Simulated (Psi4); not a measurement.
# doublet MgO− at 4 levels

Aim: a comparison of 4 runs (UHF/STO-3G, UB3LYP/6-31G*, UTPSSh/aug-cc-pVTZ) of doublet MgO−. 

The calculation is run with Psi4 1.11.

9 further runs of the same task are left out: 9 that didn't finish.

### 1 The structure to begin with

MgO− has 2 atoms, charge -1, and is taken as a doublet. As SMILES of the parent species, `[O]=[Mg]`. Geometry: relaxed at PBE0-D4/def2-TZVP. That shape belongs to the parent species and isn't relaxed for this state.

Bond lengths: O1–Mg2 1.733 Å.

### 2 Energy and forces at UHF/STO-3G (run 1)

Input file job.py:

```python
import psi4

psi4.set_memory('2200 MB')
psi4.set_num_threads(1)
psi4.set_output_file('output.dat', False)

m = psi4.geometry("""
-1 2
O      0.000000     0.000000    -0.045320
Mg     0.000000     0.000000     1.687290
units angstrom
symmetry c1
no_reorient
no_com
""")

psi4.set_options({
    'basis': 'STO-3G',
    'reference': 'uhf',
    'puream': True,
    'e_convergence': 1e-09,
    'd_convergence': 1e-08,
    'scf_type': 'pk',
    'maxiter': 100,
})

energy_value, wavefunction = psi4.gradient('scf', return_wfn=True)
print('gradient / Eh bohr^-1')
print(energy_value.np.round(6))
print(f'energy = {wavefunction.energy():.10f} Eh')
```

Command:

```sh
$ python job.py
```

output.dat:

```text
[...]
  Running in c1 symmetry.
[...]
  Nuclear repulsion =   29.320511958444200
[...]
  Multiplicity = 2
[...]
  Nalpha       = 11
  Nbeta        = 10
[...]
    Number of basis functions: 14
[...]
   @UHF iter   1:  -270.17674227353933   -8.93910e-01   3.06784e-02 ADIIS/DIIS
[...]
   @UHF iter  16:  -270.50786515522924   -4.14957e-12   8.29164e-09 DIIS
[...]
   @S^2 Observed:                7.757200266E-01
[...]
    Orbital Energies [Eh]
    ---------------------
    Alpha Occupied:
       1A    -47.968710     2A    -19.482577     3A     -3.136639
       4A     -1.572009     5A     -1.553609     6A     -1.553609
       7A     -0.658869     8A      0.039050     9A      0.153329
      10A      0.153329    11A      0.289290
    Alpha Virtual:
      12A      0.898663    13A      0.898663    14A      1.187845
    Beta Occupied:
       1A    -47.965647     2A    -19.462622     3A     -3.131014
[...]
  @UHF Final Energy:  -270.50786515522924
   => Energetics <=
    Nuclear Repulsion Energy =             29.3205119584442002
    One-Electron Energy =                -449.3028584341626583
    Two-Electron Energy =                 149.4744813204892466
    Total Energy =                       -270.5078651552292399
  UHF NO Occupations:
  HONO-2 :    9  A 1.9998160
  HONO-1 :   10  A 1.9874290
[...]
 Multipole Moments:
 ------------------------------------------------------------------------------------
     Multipole            Electronic (a.u.)      Nuclear  (a.u.)        Total (a.u.)
 ------------------------------------------------------------------------------------
 L = 1.  Multiply by 2.5417464519 to convert [e a0] to [Debye]
 Dipole X            :          0.0000000            0.0000000            0.0000000
 Dipole Y            :         -0.0000000            0.0000000           -0.0000000
 Dipole Z            :        -38.9110984           37.5770528           -1.3340456
 Magnitude           :                                                    1.3340456
[...]
  -Total Gradient:
     Atom            X                  Y                   Z
    ------   -----------------  -----------------  -----------------
       1       -0.000000000000    -0.000000000000     0.032880986236
       2        0.000000000000     0.000000000000    -0.032880986234
[...]
```

On the terminal:

```text
gradient / Eh bohr^-1
[[-0.       -0.        0.032881]
 [ 0.        0.       -0.032881]]
energy = -270.5078651552 Eh
```

It took 4.5 s on 1 thread of Intel Xeon at 2.50GHz (Skylake/Cascade Lake), shared host; peak memory 0.18 GiB.

### 3 A single-point energy at UB3LYP/6-31G(d) (spherical functions) (run 2)

Input file mgo.xyz:

```xyz
2
MgO
O      0.000000     0.000000    -0.045320
Mg     0.000000     0.000000     1.687290
```

Input file run.py:

```python
import psi4

psi4.set_memory('2200 MB')
psi4.set_num_threads(1)
psi4.set_output_file('run.log', False)

with open('mgo.xyz') as f:
    atoms = ''.join(f.readlines()[2:])
geom = psi4.geometry('-1 2\n' + atoms + 'symmetry c1\nno_reorient\nno_com')

psi4.set_options({
    'basis': '6-31G*',
    'reference': 'uks',
    'puream': True,
    'e_convergence': 1e-09,
    'd_convergence': 1e-08,
    'scf_type': 'pk',
    'dft_radial_points': 99,
    'dft_spherical_points': 590,
    'maxiter': 100,
})

e_tot, wfn = psi4.energy("B3LYP", molecule=geom, return_wfn=True)
print('E =', round(e_tot, 9))
```

Command:

```sh
$ python run.py
```

run.log:

```text
[...]
  Running in c1 symmetry.
[...]
  Nuclear repulsion =   29.320511958444200
[...]
  Multiplicity = 2
[...]
  Nalpha       = 11
  Nbeta        = 10
[...]
    Number of basis functions: 32
[...]
   @UKS iter   1:  -274.68544701923543   -5.86373e-02   3.33710e-02 DIIS/ADIIS
[...]
   @UKS iter  15:  -275.27378020268094   -3.59819e-11   2.93536e-09 DIIS
[...]
   @S^2 Observed:                7.580110748E-01
[...]
    Orbital Energies [Eh]
    ---------------------
    Alpha Occupied:
       1A    -46.555849     2A    -18.849826     3A     -2.858166
       4A     -1.601908     5A     -1.601908     6A     -1.601176
       7A     -0.598263     8A     -0.066888     9A     -0.012795
      10A     -0.012795    11A      0.018497
    Alpha Virtual:
      12A      0.157645    13A      0.157645    14A      0.200344
      15A      0.280865    16A      0.353826    17A      0.353826
      18A      0.431909    19A      0.494894    20A      0.494894
      21A      0.568804    22A      0.568804    23A      0.720306
      24A      1.273624    25A      1.284546    26A      1.284546
[...]
  @UKS Final Energy:  -275.27378020268094
   => Energetics <=
    Nuclear Repulsion Energy =             29.3205119584442002
    One-Electron Energy =                -447.2186691336478361
    Two-Electron Energy =                 163.0277646996552221
    DFT Exchange-Correlation Energy =     -20.4033877271325110
    Empirical Dispersion Energy =           0.0000000000000000
    VV10 Nonlocal Energy =                  0.0000000000000000
    Total Energy =                       -275.2737802026809391
[...]
 Multipole Moments:
 ------------------------------------------------------------------------------------
     Multipole            Electronic (a.u.)      Nuclear  (a.u.)        Total (a.u.)
 ------------------------------------------------------------------------------------
 L = 1.  Multiply by 2.5417464519 to convert [e a0] to [Debye]
 Dipole X            :          0.0000000            0.0000000            0.0000000
 Dipole Y            :         -0.0000000            0.0000000           -0.0000000
 Dipole Z            :        -39.3571113           37.5770528           -1.7800584
 Magnitude           :                                                    1.7800584
[...]
```

Standard output:

```text
E = -275.273780203
```

Wall time 14 s (1 thread of Intel Xeon at 2.50GHz (Skylake/Cascade Lake), shared host); peak memory 0.3 GiB.

Run 3 isn't shown in full; the table further down has it.

### 4 Energy and forces at UTPSSh/aug-cc-pVTZ (run 4)

Input file job.inp:

```
memory 2200 mb

molecule mol {
  -1 2
  O
  Mg 1 R2

  R2 = 1.73261
  units angstrom
  symmetry c1
}

set {
  reference uks
  puream true
  e_convergence 1e-09
  d_convergence 1e-08
  scf_type pk
  dft_radial_points 99
  dft_spherical_points 590
  maxiter 100
}

e_tot, wfn = gradient('tpssh/aug-cc-pVTZ', return_wfn=True)
oeprop(wfn, 'QUADRUPOLE', 'MAYER_INDICES', 'WIBERG_LOWDIN_INDICES')
print_variables()
```

Command:

```sh
$ psi4 -i job.inp -o job.out -n 1
```

job.out:

```text
[...]
  Running in c1 symmetry.
[...]
  Nuclear repulsion =   29.320511958444204
[...]
  Multiplicity = 2
[...]
  Nalpha       = 11
  Nbeta        = 10
[...]
    Number of basis functions: 96
[...]
   @UKS iter   1:  -274.65255415356296    1.43852e-02   1.24914e-02 ADIIS/DIIS
[...]
   @UKS iter  20:  -275.32991810079363   -1.02318e-12   3.28302e-09 DIIS
[...]
   @S^2 Observed:                7.582487691E-01
[...]
  @UKS Final Energy:  -275.32991810079363
   => Energetics <=
    Nuclear Repulsion Energy =             29.3205119584442038
    One-Electron Energy =                -446.9223502692839247
    Two-Electron Energy =                 165.0640743886139035
    DFT Exchange-Correlation Energy =     -22.7921541785678343
    Empirical Dispersion Energy =           0.0000000000000000
    VV10 Nonlocal Energy =                  0.0000000000000000
    Total Energy =                       -275.3299181007936340
[...]
  -Total Gradient:
     Atom            X                  Y                   Z
    ------   -----------------  -----------------  -----------------
       1       -0.000000000000     0.000000000000     0.028833104204
       2        0.000000000000     0.000000000000    -0.028837865556
[...]
 Multipole Moments:
 ------------------------------------------------------------------------------------
     Multipole            Electronic (a.u.)      Nuclear  (a.u.)        Total (a.u.)
 ------------------------------------------------------------------------------------
 L = 1.  Multiply by 2.5417464519 to convert [e a0] to [Debye]
 Dipole X            :         -0.0000000            0.0000000           -0.0000000
 Dipole Y            :          0.0000000            0.0000000            0.0000000
 Dipole Z            :          0.5111314            0.0048025            0.5159338
 Magnitude           :                                                    0.5159338
 L = 2.  Multiply by 1.3450342976 to convert [e a0^2] to [Debye ang]
 Quadrupole XX       :        -17.8061171            0.0000000          -17.8061171
 Quadrupole XY       :         -0.0000000            0.0000000           -0.0000000
[...]
```

It took 1.8 min on 1 thread of Intel Xeon at 2.50GHz (Skylake/Cascade Lake), shared host; peak memory 1.5 GiB.

### 5 All runs side by side

| run | level | task | integration grid | energy (Eh) | HOMO energy (eV) | LUMO energy (eV) | ⟨S²⟩ | wall time |
| --- | --- | --- | --- | --- | --- | --- | --- | --- |
| 1 | UHF/STO-3G | gradient | – | -270.507865 | 7.87 | 21.27 | 0.776 | 4.5 s |
| 2 | UB3LYP/6-31G* (spherical functions) | energy | 99 radial × 590 angular | -275.273780 | 0.50 | 2.53 | 0.758 | 14 s |
| 3 | UB3LYP/6-31G* (Cartesian functions) | gradient | 99 radial × 590 angular | -275.276581 | 0.50 | 2.52 | 0.758 | 16 s |
| 4 | UTPSSh/aug-cc-pVTZ | gradient | 99 radial × 590 angular | -275.329918 | 0.20 | 1.74 | 0.758 | 1.8 min |

### 6 Outcome

```
                                 quantity          value
                      run 4: total energy  -275.32992 Eh
run 4: HOMO energy (highest over α and β)        0.20 eV
 run 4: LUMO energy (lowest over α and β)        1.74 eV
                              run 4: ⟨S²⟩          0.758
          run 4: largest force on an atom     1.483 eV/Å
```

Totals of different functionals can't be ranked against each other. In runs 1, 2, 3, 4 the HOMO lies above zero, so the outermost electron may be held by the basis alone. In run 1 the basis is minimal, so the values are rough. All runs together took 2.3 min, the longest 1.8 min.
